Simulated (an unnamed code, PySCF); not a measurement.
System: C4H5FO, charge 0, multiplicity 1. SMILES: O=C[C@@H]1C[C@H]1F
Geometry from a B3LYP-D3(BJ)/def2-TZVP (unnamed code) optimisation:
```
C
H 1 1.0816
C 1 1.4741 2 115.76
O 3 1.2044 1 124.69 2 0.92
H 3 1.1133 4 120.63 1 -179.86
C 1 1.5080 2 116.08 3 -146.49
F 6 1.3686 1 116.46 2 3.19
H 6 1.0827 7 111.60 1 -142.22
C 6 1.4706 8 120.72 7 146.05
H 9 1.0805 6 117.65 8 -145.32
H 9 1.0822 10 115.61 6 -147.81
```
Charge 0, spin multiplicity 1.


Quantity: enthalpy of formation at 298 K (from the atomisation energy, B3LYP-D3(BJ)/def2-TZVP harmonic zero-point and thermal terms from PySCF, and the atoms' enthalpies of formation in the G2/97 table; no spin-orbit terms, and no core term in the frozen-core levels), in kJ/mol. Correlated levels leave the core frozen unless marked. UHF or UKS for open shells. No spin-orbit coupling. No relativistic terms. The coupled-cluster limit lacks core correlation, which all-electron functionals hold. CBS(X,Y): correlation extrapolated as X^-3; Hartree-Fock from the larger set. The bracket is a focal-point correction in the basis named.

```
level                                                     program  enthalpy of formation at 298 K (kJ/mol)
-------------------------------------------------  --------------  ---------------------------------------
PBE-D3(BJ)/def2-TZVPD                             unnamed + dftd3                                   -425.9
r2SCAN-D3(BJ)/def2-TZVPD                          unnamed + dftd3                                   -270.5
PBE0-D4/def2-TZVPD                                unnamed + dftd4                                   -295.6
CAM-B3LYP/def2-TZVPD                                      unnamed                                   -245.6
MP2/cc-pVTZ                                               unnamed                                   -241.8
RI-MP2/aug-cc-pVQZ                                        unnamed                                   -329.1
RI-MP2/CBS(cc-pVTZ,cc-pVQZ)+[CCSD(T)-MP2]/cc-pVTZ         unnamed                                   -233.0
```
